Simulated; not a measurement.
How the band gap of tetragonal perovskite KNbO3 (high-temperature phase) moves with the method

No measured value is used here.

| level (code) | value (eV) | cell (Å³/atom) |
|---|---|---|
| LDA | 1.58 | 12.42 |
| PBEsol | 1.57 | 12.82 |
| r²SCAN | 2.01 | 12.99 |
| r²SCAN+rVV10 | 2.00 | 12.84 |
| dielectric-dependent PBEsol hybrid | 2.95 | 12.82 |
| HSE06 | 2.96 | 12.98 |
| PBE0 | ? | 12.96 |
| r²SCAN0 | ? | 12.72 |

Problem. Fill in the missing entries.

Solution. 
- PBE0, value (eV): 3.70
- r²SCAN0, value (eV): 4.04

Computed values are for a static lattice. Spin–orbit coupling is included only where a level's name says +SOC; with heavier elements it mostly lowers gaps and can invert bands.  HSE06, PBE0, r²SCAN0: the relaxation could not lower the start's symmetry, so the cell can be a saddle point above a distorted one. Values are at the level's own relaxed cell; dielectric-dependent PBEsol hybrid at the PBEsol cell. Cutoffs and k meshes differ between the levels. The program's density-functional and Hartree–Fock values are scalar-relativistic unless marked +SOC, with PAW data made under PBE.
